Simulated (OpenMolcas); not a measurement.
## OpenMolcas input wanted

C2H3F2: 7 atoms, total charge 0, spin state quartet. SMILES of the parent species: `[CH2]C(F)F`. The coordinates come from a PBE0-D4/def2-TZVP relaxation. This is one conformer, not always the lowest. That shape belongs to the parent species and isn't relaxed for this state.

```tsv
atom	x (Å)	y (Å)	z (Å)
C	-0.4680	0.7431	-0.0251
C	0.3488	-0.4831	-0.0095
F	0.4999	-0.9444	1.2628
F	-0.2458	-1.4664	-0.7389
H	-1.0574	0.9780	-0.8997
H	-0.3760	1.4517	0.7854
H	1.3597	-0.3469	-0.4209
```

Settings wanted:

| Setting | Value |
| --- | --- |
| method | ROMP2 |
| reference | ROHF |
| relativity | none |
| basis set | def2-SVPD |
| task | energy |
| frozen core orbitals | 4 |
| nucleus | point |
| SCF convergence threshold | 1e-10 |

Give an OpenMolcas 26.06 job that does this.

One that was run (others would do as well):

coord.xyz:
```
7

C     -0.468000     0.743100    -0.025100
C      0.348800    -0.483100    -0.009500
F      0.499900    -0.944400     1.262800
F     -0.245800    -1.466400    -0.738900
H     -1.057400     0.978000    -0.899700
H     -0.376000     1.451700     0.785400
H      1.359700    -0.346900    -0.420900
```

calc.inp:
```
* C2H3F2 ROMP2

&GATEWAY
  BasLib = $CurrDir
  Coord = coord.xyz
  Basis = def2-SVPD
  Group = NoSym

&SEWARD

&SCF
  UHF
  Spin = 4
  Thresholds = 1e-10 1e-07 1e-07 1e-05
  PrOrbitals = 1

&RASSCF
  FileOrb = $Project.UnaOrb
  Spin = 4
  Nactel = 3 0 0
  Inactive = 15
  Ras2 = 3
  OutOrbitals = Canonical
  OrbListing = Nothing

&CASPT2
  IPEA = 0.0
  Frozen = 4
```

```bash
$ export MOLCAS_MEM=1860
$ pymolcas calc.inp > calc.log
```

(Basis files named in the input come from the Basis Set Exchange and aren't shown.)

Calculated total energy: -276.39977 Eh.

Time and hardware: the OpenMolcas run behind this (7 atoms in its input) took 38 s on one thread of Arm Neoverse V2. The host was shared, so the time is rough.
